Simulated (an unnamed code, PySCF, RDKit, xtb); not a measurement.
# C2H3O: a search for the lowest isomer, part 2 of 2

Task: start from the formula C2H3O (odd number of electrons), draw up candidate structures, narrow them down in stages, and characterise the one that lies lowest at 298.15 K.

xtb, the unnamed code and PySCF; isolated molecules. Earlier steps stand in the parts before.

## 12. Density, orbitals and dipole (PBE0/def2-TZVPD)

input.yaml

```yaml
crystal:
  periodic: [false, false, false]
  atoms:
    - {symbol: C, position_ang: [0.399699, 0.462621, 1.714853]}
    - {symbol: C, position_ang: [1.082419, 0.276953, 0.395093]}
    - {symbol: O, position_ang: [-0.749921, 0.420775, 1.974053]}
    - {symbol: H, position_ang: [0.358366, 0.075497, -0.411580]}
    - {symbol: H, position_ang: [1.666657, 1.181259, 0.168802]}
    - {symbol: H, position_ang: [1.800241, -0.552215, 0.481809]}
basis:
  gaussian: {orbitals: def2-TZVPD}
magnetization: {spin_polarized: true, initial_magnetization: 1}
hamiltonian: {xc: {name: PBE0}}
output: {forces: true, orbitals: {seedname: orbitals}}
```

Started as:

```console
$ dft run input.yaml --threads 1 --pin off --max-ram 2610MiB --events-out events.jsonl --progress --plain --runs-dir runs
```

Log, cut to the lines that bear on the results:

```text
Warning: RAYON_NUM_THREADS=1 ignored (pool sized by the plan → 1); use --threads N
Functional definition: PBE0
  name "PBE0"
[...]
685 factors; their error is unknown
[...]
mean field -4165.14929703 eV, -153.0664134264 hartree, gradient 2.8e-5 eV, S^2 0.753503; 0 other end points of the search recorded, 0 dependent functions left out
[...]
reference -4165.14933393 eV, -153.0664147822 hartree; 12, 11 occupied and 129, 130 virtual orbitals, 685 factors
Total energy: -4165.14933393 eV, -153.0664147822 hartree
Atom 0 at     0.399699     0.462621     1.714853 Å, force    -0.333583    -0.024883     0.004437 eV/Å
Atom 1 at     1.082419     0.276953     0.395093 Å, force     0.133257    -0.028091    -0.212554 eV/Å
Atom 2 at    -0.749921     0.420775     1.974053 Å, force     0.372142     0.014615    -0.077979 eV/Å
Atom 3 at     0.358366     0.075497    -0.411580 Å, force     0.170785     0.051580     0.212793 eV/Å
Atom 4 at     1.666657     1.181259     0.168802 Å, force    -0.155183    -0.216176     0.074525 eV/Å
Atom 5 at     1.800241    -0.552215     0.481809 Å, force    -0.187418     0.202954    -0.001222 eV/Å
Dipole moment:     0.375677    -0.042261    -0.394458 e Å
```

It took 5.1 s on 1 thread of Intel Xeon Platinum 8175M at 2.50GHz (Skylake/Cascade Lake), shared host.

## 13. Frequencies after a tight-binding relaxation (GFN2-xTB)

start.xyz

```xyz
6
c590
C      0.399699     0.462621     1.714853
C      1.082419     0.276953     0.395093
O     -0.749921     0.420775     1.974053
H      0.358366     0.075497    -0.411580
H      1.666657     1.181259     0.168802
H      1.800241    -0.552215     0.481809
```

Started as:

```console
$ xtb start.xyz --gfn 2 --ohess tight --uhf 1
```

Log, cut to the lines that bear on the results:

```text
* xtb version 6.7.1
[...]
          :  # basis functions                  15          :
[...]
          :  # electrons                        17          :
[...]
          :  Hamiltonian                  GFN2-xTB          :
[...]
          :  net charge                          0          :
          :  unpaired electrons                  1          :
[...]
   *** convergence criteria satisfied after 11 iterations ***
[...]
   *** GEOMETRY OPTIMIZATION CONVERGED AFTER 6 ITERATIONS ***
[...]
   *** convergence criteria satisfied after 3 iterations ***
[...]
         ::                     SUMMARY                     ::
         :::::::::::::::::::::::::::::::::::::::::::::::::::::
         :: total energy              -9.777323793876 Eh    ::
         :: gradient norm              0.000159254198 Eh/a0 ::
         :: HOMO-LUMO gap              1.436634576225 eV    ::
         ::.................................................::
         :: SCC energy                -9.889345570198 Eh    ::
         :: -> isotropic ES            0.014467377225 Eh    ::
         :: -> anisotropic ES          0.000540014577 Eh    ::
         :: -> anisotropic XC          0.003733376833 Eh    ::
         :: -> dispersion             -0.001637586865 Eh    ::
         :: repulsion energy           0.112021776322 Eh    ::
         :: add. restraining           0.000000000000 Eh    ::
         :: total charge               0.000000000000 e     ::
         :::::::::::::::::::::::::::::::::::::::::::::::::::::
[...]
         9        1.0000           -0.3042985              -8.2804 (HOMO)
        10                         -0.2515032              -6.8437 (LUMO)
[...]
     #   Z          covCN         q      C6AA      α(0)
     1   6 C        1.834     0.132    27.929     8.538
     2   6 C        3.752    -0.116    22.783     6.807
     3   8 O        0.856    -0.250    18.902     5.829
     4   1 H        0.924     0.069     2.097     2.265
     5   1 H        0.925     0.083     1.953     2.185
     6   1 H        0.925     0.083     1.953     2.185
[...]
          | TOTAL ENERGY               -9.777323793876 Eh   |
          | TOTAL ENTHALPY             -9.730173863722 Eh   |
          | TOTAL FREE ENERGY          -9.760225262191 Eh   |
          | GRADIENT NORM               0.000159250176 Eh/α |
[...]
```

## 14. Electronic excitations (TD-CAM-B3LYP/def2-SVPD)

job.py

```python
# C[C]=O
from pyscf import gto, dft, tdscf

mol = gto.Mole()
mol.atom = '''
C      0.399699     0.462621     1.714853
C      1.082419     0.276953     0.395093
O     -0.749921     0.420775     1.974053
H      0.358366     0.075497    -0.411580
H      1.666657     1.181259     0.168802
H      1.800241    -0.552215     0.481809
'''
mol.basis = 'def2-svpd'
mol.max_memory = 1860
mol.verbose = 3
mol.spin = 1
mol.build()

mf = dft.UKS(mol)
mf.xc = 'cam-b3lyp'
mf = mf.density_fit(auxbasis='def2-universal-jkfit')
mf.max_cycle = 100
mf.grids.level = 2
mf.kernel()
if not mf.converged:
    mf = mf.newton().run(mf.mo_coeff, mf.mo_occ)

etot = mf.e_tot
print(f'total energy: {etot:.8f} hartree')

td = mf.TDA()
td.nstates = 5
td.kernel()
td.analyze()
roots = td.e * 27.211386
osc = td.oscillator_strength()
print('state   eV      nm      f')
for i, (w, f) in enumerate(zip(roots, osc), 1):
    print('%3d %9.4f %8.1f %9.5f' % (i, w, 1239.842 / w, f))
```

Started as:

```console
$ OMP_NUM_THREADS=1 python job.py
```

Log:

```text
WARN: HOMO -0.150173019122299 >= LUMO -0.150173019122299

converged SCF energy = -153.006277749467  <S^2> = 0.75311407  2S+1 = 2.0031116
total energy: -153.00627775 hartree
Excitation energies (eV)
[2.41808712 5.60413489 6.21275951 6.76725721 6.78492048]

** Excitation energies and oscillator strengths **
state   eV      nm      f
  1    2.4181    512.7   0.00230
  2    5.6041    221.2   0.00427
  3    6.2128    199.6   0.02454
  4    6.7673    183.2   0.05998
  5    6.7849    182.7   0.00363
```

The roots found:

```csv
excited state,energy (eV),strength
1,2.418,0.0023
2,5.604,0.0043
3,6.213,0.0245
4,6.767,0.0600
5,6.785,0.0036
```

## 15. The cation at the same geometry (PBE0/def2-TZVPD)

input.yaml: that of step 12 with these lines changed.

```diff
@@ -11,4 +11,3 @@
   gaussian: {orbitals: def2-TZVPD}
-magnetization: {spin_polarized: true, initial_magnetization: 1}
+total_charge: 1
 hamiltonian: {xc: {name: PBE0}}
-output: {forces: true, orbitals: {seedname: orbitals}}
```

Started as:

```console
$ dft run input.yaml --threads 1 --pin off --max-ram 2610MiB --events-out events.jsonl --progress --plain --runs-dir runs
```

Log:

```text
Warning: RAYON_NUM_THREADS=1 ignored (pool sized by the plan → 1); use --threads N
[... 2 set-up lines as earlier in the session ...]
  parameter a = 0.25
  parameter kappa = 0.804
  parameter beta = 0.06672455060314922
  exchange = (1 - a)*pbe_x(kappa = kappa, mu = beta*pi^2/3) + a*exact_x
  correlation = pbe_c(beta = beta)
685 factors; their error is unknown
mean field evaluation 1: about -4145.8468 eV, gradient 7.8e1 eV
mean field evaluation 2: about -4112.1592 eV, gradient 1.5e2 eV
mean field evaluation 4: about -4156.4668 eV, gradient 6.9e0 eV
mean field evaluation 8: about -4156.5663 eV, gradient 2.1e-1 eV
mean field evaluation 16: about -4156.5685 eV, gradient 1.9e-5 eV
mean field -4156.56853998 eV, -152.7510764211 hartree, gradient 1.9e-5 eV, S^2 0.000000; 0 other end points of the search recorded, 0 dependent functions left out
reference -4156.56856449 eV, -152.7510773218 hartree; 11, 11 occupied and 130, 130 virtual orbitals, 685 factors
Total energy: -4156.56856449 eV, -152.7510773218 hartree
```

It took 2.6 s on 1 thread of Intel Xeon Platinum 8175M at 2.50GHz (Skylake/Cascade Lake), shared host.

Difference from the parent: 8.58 eV. Only this spin of the product was run; a higher spin can lie lower.

## 16. The anion at the same geometry (PBE0/def2-TZVPD)

input.yaml: that of step 15 with these lines changed.

```diff
@@ -1 +1,4 @@
+basis:
+  gaussian:
+    orbitals: def2-TZVPD
 crystal:
@@ -9,5 +12,8 @@
     - {symbol: H, position_ang: [1.800241, -0.552215, 0.481809]}
-basis:
-  gaussian: {orbitals: def2-TZVPD}
-total_charge: 1
-hamiltonian: {xc: {name: PBE0}}
+total_charge: -1
+magnetization:
+  spin_polarized: false
+hamiltonian:
+  xc: {name: PBE0}
+scf:
+  lower_state_search: off
```

Started as:

```console
$ dft run input.yaml --threads 1 --pin off --max-ram 2610MiB --events-out events.jsonl --progress --plain --runs-dir runs
```

Log, cut to the lines that bear on the results:

```text
Warning: RAYON_NUM_THREADS=1 ignored (pool sized by the plan → 1); use --threads N
[... 2 set-up lines as earlier in the session ...]
[...]
685 factors; their error is unknown
[...]
mean field -4164.92105803 eV, -153.0580257977 hartree, gradient 3.8e-6 eV, S^2 0.000000; 0 other end points of the search recorded, 0 dependent functions left out
reference -4164.92108367 eV, -153.0580267398 hartree; 12, 12 occupied and 129, 129 virtual orbitals, 685 factors
Total energy: -4164.92108367 eV, -153.0580267398 hartree
Checks for a lower state left out: stability, starts, cluster_reference, orbital_swaps, neighbouring_geometries, increment
```

Run time: 1.6 s. Hardware: 1 thread of Intel Xeon Platinum 8175M at 2.50GHz (Skylake/Cascade Lake), shared host.

Parent less the species with the added electron: -0.23 eV. The extra electron isn't bound at this geometry, so the number measures the basis, not the molecule.

## 17. The quartet at the same geometry (PBE0/def2-TZVPD)

input.yaml: that of step 16 with these lines changed.

```diff
@@ -1,4 +1 @@
-basis:
-  gaussian:
-    orbitals: def2-TZVPD
 crystal:
@@ -12,8 +9,9 @@
     - {symbol: H, position_ang: [1.800241, -0.552215, 0.481809]}
-total_charge: -1
+basis:
+  gaussian:
+    orbitals: def2-TZVPD
 magnetization:
-  spin_polarized: false
+  spin_polarized: true
+  initial_magnetization: 3
 hamiltonian:
-  xc: {name: PBE0}
-scf:
-  lower_state_search: off
+  xc: pbe0
```

Started as:

```console
$ dft run input.yaml --threads 1 --pin off --max-ram 2610MiB --events-out events.jsonl --progress --plain --runs-dir runs
```

Log, cut to the lines that bear on the results:

```text
Warning: RAYON_NUM_THREADS=1 ignored (pool sized by the plan → 1); use --threads N
[... 7 set-up lines as earlier in the session ...]
685 factors; their error is unknown
mean field evaluation 1: about -4154.9853 eV, gradient 2.9e1 eV
mean field evaluation 2: about -4155.1935 eV, gradient 2.7e1 eV
mean field evaluation 4: about -4158.9235 eV, gradient 2.5e0 eV
mean field evaluation 8: about -4158.9546 eV, gradient 1.3e-1 eV
mean field evaluation 16: about -4158.9579 eV, gradient 3.8e-4 eV
mean field evaluation 32: about -4158.9417 eV, gradient 1.9e0 eV
mean field -4158.95786348 eV, -152.8388824402 hartree, gradient 9.9e-6 eV, S^2 3.757174; 2 other end points of the search recorded, 0 dependent functions left out
reference -4158.95789974 eV, -152.8388837724 hartree; 13, 10 occupied and 128, 131 virtual orbitals, 685 factors
Total energy: -4158.95789974 eV, -152.8388837724 hartree
```

It took 11 s on 1 thread of Intel Xeon Platinum 8175M at 2.50GHz (Skylake/Cascade Lake), shared host.

It lies 6.19 eV above the doublet.

## 18. Stability of the SCF solution (PBE0/def2-SVP)

job.py

```python
from pyscf import gto, dft

mol = gto.Mole()
mol.atom = '''
C      0.399699     0.462621     1.714853
C      1.082419     0.276953     0.395093
O     -0.749921     0.420775     1.974053
H      0.358366     0.075497    -0.411580
H      1.666657     1.181259     0.168802
H      1.800241    -0.552215     0.481809
'''
mol.max_memory = 1860
mol.basis = 'def2-svp'
mol.spin = 1
mol.verbose = 3
mol.build()

mf = dft.UKS(mol)
mf.xc = 'pbe0'
mf = mf.density_fit(auxbasis='def2-universal-jkfit')
mf.max_cycle = 100
mf.grids.level = 3
mf.kernel()
if not mf.converged:
    mf = mf.newton().run(mf.mo_coeff, mf.mo_occ)

etot = mf.e_tot
print('Final energy', etot)
mo_i, mo_e, stable_i, stable_e = mf.stability(internal=True, external=True, return_status=True)
print('stable: internal', stable_i, 'external', stable_e)
```

Started as:

```console
$ OMP_NUM_THREADS=1 python job.py
```

Log:

```text
WARN: HOMO -0.16289849305847 >= LUMO -0.16289849305847

converged SCF energy = -152.889892105266  <S^2> = 0.7526838  2S+1 = 2.002682
Final energy -152.88989210526566
<class 'pyscf.df.df_jk.DFUKS'> wavefunction is stable in the internal stability analysis
<class 'pyscf.df.df_jk.DFUKS'> wavefunction is stable in the real -> complex stability analysis
<class 'pyscf.df.df_jk.DFUKS'> wavefunction has an UHF/UKS -> GHF/GKS instability
stable: internal True external False
```

The stability test raises a flag; for an open shell a flag towards a general spinor solution can be the free rotation of the spin.

## 19. What came out

The summary covers parts 1 to 2.

```
                                                       quantity                                                                    value
                                         lowest structure found                                                      C[C]=O, doublet, Cs
                                                  next finalist                              [CH2]C=O, doublet, 7.3 kcal/mol higher in G
                      share at equilibrium, among the finalists                                                                  100.0 %
                                                         funnel  20 starts, 12 minima at GFN2-xTB, 8 screening runs, 3 relaxed, 3 ranked
harmonic wavenumbers, lowest and highest (PBE0-D3(BJ)/def2-SVP)                                                        111 and 3172 cm⁻¹
                            rotational constants, same geometry                                                2.844, 0.3334, 0.316 cm⁻¹
                                dipole moment (PBE0/def2-TZVPD)                                                                   2.62 D
           HOMO energy (highest over α and β) (PBE0/def2-TZVPD)                                                                 -5.83 eV
            LUMO energy (lowest over α and β) (PBE0/def2-TZVPD)                                                                 -1.58 eV
                     lowest excitation (TD-CAM-B3LYP/def2-SVPD)                                                      2.42 eV (f = 0.002)
                   strongest of the states computed, same level                                                      6.77 eV (f = 0.060)
             vertical ionisation energy (to the singlet cation)                                                                  8.58 eV
                                     vertical electron affinity                       -0.23 eV (unbound: the value depends on the basis)
                                  vertical quartet less doublet                                                                 +6.19 eV
```

What this shows: `C[C]=O` comes out lowest. Among the finalists first place is clear (7.3 kcal/mol); structures outside the list aren't covered. GFN2-xTB, r2SCAN-D4/def2-SVP, PBE0-D3(BJ)/def2-SVP and MP2/def2-TZVP already put its bonding pattern lowest among the structures in one piece; HF/STO-3G and HF/def2-TZVP favour the doublet [CH2]C=O. The stability test raises a flag; for an open shell a flag towards a general spinor solution can be the free rotation of the spin. Lowest found is not proven lowest: the search is finite, and each finalist counts with one conformer. Patterns outside the rules of the enumeration were met only by chance.
